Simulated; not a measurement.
Basis-set extrapolation for C₃H₈O₂, SMILES `COCCO` (PBE0-D4/def2-TZVP geometry, frozen core, the Gaussian-basis code of the program). Multiplicity 1, RHF reference.

```tsv
	def2-TZVPP	def2-QZVPP
HF	-268.075141	-268.088064
MP2 correlation	-1.000945	-1.073041
CCSD(T) correlation	-1.078089	not run
```

Energies in hartree. Use E(X) = E(∞) + A·exp(−7.88·√X) for Hartree–Fock and E(X) = E(∞) + B·X^(−2.97) for correlation, with X = 3 and 4, and add CCSD(T) minus MP2 of the smaller set to the MP2 limit.

Question: What is the CCSD(T) energy at the basis-set limit?

Answer: HF limit: -268.088064 + (-0.012923) × 0.13774 = -268.08984. MP2 limit: -1.073041 + (-0.072096) × 0.74074 = -1.12645. Higher-order term: -1.078089 − (-1.000945) = -0.07714. Total: -269.29343 hartree, 3.82 eV below CCSD(T)/def2-TZVPP.

Wall time of a run on this molecule: MP2/def2-QZVPP single point, 17 s. It ran on one NVIDIA H100 GPU, with 2 threads of AMD EPYC 7R13. Shared host and GPU; development build.
